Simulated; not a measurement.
Ideal-gas functions of C₂H₆Al, SMILES `[CH2][AlH][CH3]` radical at 400 K and 1 bar, from a frequency run at PBE0-D4/def2-TZVP.

Molar mass 57.05 g/mol, point group Cs (symmetry number 1), electronic degeneracy 2, moments of inertia 22.434, 93.55, 112.894 u Å². Harmonic wavenumbers (cm⁻¹, unscaled): 38, 176, 199, 405, 500, 592, 613, 672, 698, 717, 779, 1219, 1388, 1440, 1441, 1905, 3033, 3103, 3109, 3128, 3193.

Use S(trans) = R[1.5 ln M + 2.5 ln T − 1.1517]; rotational temperatures θ = 24.2544 K / I; S(rot) = R[ln(√π/σ · √(T³/θAθBθC)) + 1.5]; for each mode x = 1.438777 ν̃/T, S = R[x/(eˣ − 1) − ln(1 − e⁻ˣ)] and H = RT x/(eˣ − 1); 1 cm⁻¹ = 0.0119627 kJ/mol; R = 8.31446 J/(mol·K).

Problem. By hand: the entropy, in J/(mol·K).

Solution. Translation 165.4. Rotation: θ = 1.0811, 0.2593, 0.2148 K, giving 103.6. Vibration, mode by mode: 24.87, 12.25, 11.27, 5.88, 4.47, 3.44, 3.24, 2.74, 2.55, 2.42, 2.03, 0.56, 0.34, 0.29, 0.29, 0.07, 0.00, 0.00, 0.00, 0.00, 0.00, in all 76.7. Electronic 5.8. Sum 351.5 J/(mol·K).

Problem. By hand: H − E and G − E in kJ/mol, counted from the electronic energy.

Solution. Zero-point energy ½ × 28348 × 0.0119627 = 169.6; thermal vibration 15.6; translation, rotation and pV give 4 RT = 13.3. H − E = 198.5 kJ/mol, and G − E = 198.5 − 400 × 351.5/1000 = 57.9 kJ/mol.

Vibration gives 22 % of the entropy, 24.9 J/(mol·K) of it from the mode under 150 cm⁻¹: soft modes count most, and the harmonic formula is weakest for them.

Wall-clock times of runs on this molecule (9 atoms): PBE0-D4/def2-TZVP relaxation, 23 s; PBE0-D4/def2-TZVP vibrational analysis, 1.8 min. They ran on 2 threads (processor not recorded). The program was a development build.
